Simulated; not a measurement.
Zinc-blende MgS (metastable phase), treated with PBE-D4 (plane waves, PAW).

Settings: plane-wave cutoff 500 eV, scalar-relativistic PAW data made under PBE.

Computed at the level's own relaxed cell.

Give the computed equilibrium volume per atom and equilibrium lattice constant a.


equilibrium volume per atom: 22.39 Å³/atom
equilibrium lattice constant a: 5.637 Å

The computed numbers hold no vibrational or temperature effects.

It cost about 5 core-seconds (a rough figure) of CPU time.
